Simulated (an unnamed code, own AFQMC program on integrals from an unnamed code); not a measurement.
Breaking Sc3–O2 in ScCH₃ClOF, singlet

```xyz
8

C    -0.7377   -0.7161    1.0743
O    -0.0513   -0.0384    0.0808
Sc    0.8581    0.7598   -1.2905
F     1.2876   -0.2737   -2.7261
Cl    1.4488    2.9920   -1.2237
H    -1.7311   -0.2653    1.2469
H    -0.1863   -0.6810    2.0307
H    -0.8881   -1.7772    0.8076
```

Products: ScClF (doublet, the lower of two spins tried; F–Sc–Cl) and CH₃O (doublet; CH3–O), each relaxed with PBE0/def2-SVP like the molecule; electronic energies without zero-point terms. Determinants: RHF, UHF and UHF in that order.

Basis def2-SVP. Noble-gas cores (and the filled d shells of Ga–Kr and In–Xe) are frozen. AFQMC by an in-house program on the Cholesky factors that the unnamed code writes for its CCSD(T) run. ph-AFQMC/CISD is guided by a CISD state made of CCSD amplitudes; releasing the constraint for a short imaginary time cuts its bias at the price of noise, slowly where states lie close. ± is one standard error of the sampling. The metal's outer-core s and p shells are frozen, which shifts wave-function levels against functionals. The errors of all members are added in quadrature.

No full CI on the walks' own integrals is used here. The released AFQMC energy serves as the reference, which it does only where one determinant dominates, the energy is flat over the last release times and near the phaseless one (40 meV or 2 meV an electron, half that with transition metals). On small molecules, where full CI could be run and the noise was under 10 meV, such values lay within 10 meV of it in 19 cases of 20, a flattering rate, since the rule was set on those same cases; what remains of the bias isn't in the error bar. Each member takes its own surest rung, up to full CI.

The best estimate is CCSD(T) at the basis-set limit (CBS: def2-TZVPP and def2-QZVPP, with their diffuse functions for anions and beside diffuse sets, CCSD(T) itself extrapolated) plus the step from CCSD(T) to AFQMC with the constraint released in def2-SVP. Rows without CBS are in def2-SVP, the functionals in def2-TZVP; B2PLYP and the wave-function rows carry a basis error of their own. Core correlation and relativity beyond core potentials are missing, and ± holds the sampling alone.

Cautions: no relativity below Rb; outer-core shells of the metal frozen; ScCH₃ClOF (singlet): the released value is read at 0.80 1/Eh with a noise of 12 meV, more than in the cases checked, later times being too noisy (meV from the phaseless value at times in 1/Eh: 10 ± 10 at 0.24, 15 ± 13 at 0.48, 13 ± 12 at 0.80, -16 ± 22 at 1.20), released reference can be 30 meV off for metals; ScClF (doublet): its ph-AFQMC/CISD value lies 19 ± 4 meV above CCSDT(Q).

```tsv
level	bond energy (kcal/mol)
MP2	130.7
HF	93.5
PBE0	114.0
```

Question: From these cheaper values, estimate the bond energy at the level of the best estimate.

Answer: 123.6 ± 0.3 kcal/mol (best estimate, highest rung released AFQMC).

```csv
level,bond energy (kcal/mol),error against the best estimate (kcal/mol)
CCSD,120.8,-2.8 ± 0.3
CCSD(T),122.3,-1.3 ± 0.3
ph-AFQMC/CISD,123.3 ± 0.2,-0.3 ± 0.4
released AFQMC,122.7 ± 0.3,-1.0
HF/CBS,89.6,-34.0 ± 0.3
MP2/CBS,132.9,9.3 ± 0.3
CCSD(T)/CBS,123.4,-0.2 ± 0.3
PBE,115.5,-8.1 ± 0.3
r2SCAN,115.0,-8.6 ± 0.3
B3LYP,113.2,-10.4 ± 0.3
wB97M-V,118.2,-5.4 ± 0.3
B2PLYP,119.2,-4.4 ± 0.3
```

Correlation beyond CCSD(T) changes it by less than twice the noise. Going to the basis-set limit adds 1.2 kcal/mol at CCSD(T). The perturbative (T) step is worth +1.5 kcal/mol.

Best estimates are given only where the step beyond CCSD(T) is under 0.3 eV and no member's determinant is very poor (T1 over 0.05, or 0.07 for open shells, ⟨S²⟩ too high by 0.3, two states mixed), so the hardest cases are missing from such tables.

The functionals ran in a triple-zeta set and keep a basis error of their own, a few kJ/mol for each bond in atomization energies and more for double hybrids, so close places among them and the extrapolated levels can swap.

Each member of a difference takes its own highest rung, so a best estimate needn't equal the limit plus the step of one row. A walk keeps the symmetry of its determinant, which the program's search chose and which needn't be the lowest solution, so a lower state of the same spin and another symmetry isn't excluded. Released energies are given only where the last usable release times agree within the noise; a slower fall can still hide under it.

Run times: B3LYP/def2-SVP in the unnamed code (2 runs, 3 to 8 atoms), 5.5 to 6 s each on one thread; CCSD(T)/def2-SVP in the unnamed code (2 runs, 3 to 8 atoms), 4.4 to 8.5 s each on one NVIDIA H100 GPU, with one thread; PBE/def2-SVP in the unnamed code (2 runs, 3 to 8 atoms), 4 to 9 s each on one thread; CCSDT(Q)/def2-SVP in the unnamed code (3 atoms), 14 s on one NVIDIA H100 GPU, with one thread; r2SCAN/def2-SVP in the unnamed code (2 runs, 3 to 8 atoms), 9 to 21 s each on one thread. The times give a sense of scale, and aren't a controlled comparison. The hosts and some GPUs were shared, and the unnamed code was a development build.
